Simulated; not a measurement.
How the Voigt–Reuss–Hill shear modulus of zinc-blende ZnTe moves with the method

No measured value is used here.

| level (code) | value (GPa) | cell (Å³/atom) |
|---|---|---|
| LDA | ? | 26.93 |
| PBE | 22.5 | 29.49 |
| PBEsol | 24.2 | 27.90 |
| r²SCAN | 25.2 | 28.56 |
| HSE06 | 24.2 | 29.01 |
| PBE0 | ? | 28.92 |

Question: Some entries are withheld; supply them.

Answer: 
- LDA, value (GPa): 26.2
- PBE0, value (GPa): 24.5

Each level is taken at its own relaxed cell. Cutoffs and k meshes differ between the levels. The program's density-functional and Hartree–Fock values are scalar-relativistic unless marked +SOC, with PAW data made under PBE.
